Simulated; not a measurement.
# Surface energy of the (10-10) face of hcp Be at several levels of theory

No measured value is used here.

| level (code) | value (J/m²) |
|---|---|
| PBE | 1.91 |
| PBEsol | 2.08 |
| r²SCAN | (withheld) |
| HSE06 | 2.08 |

**Question.** Complete the blanks.

**Answer.** 
- r²SCAN, value (J/m²): 1.96

Computed faces are unreconstructed. HSE06: exact exchange on metals is sensitive to the k mesh and can open a false gap. Values are at the level's own equilibrium cell; HSE06 at the r²SCAN cell. The program's density-functional and Hartree–Fock values are scalar-relativistic unless marked +SOC, with PAW data made under PBE.
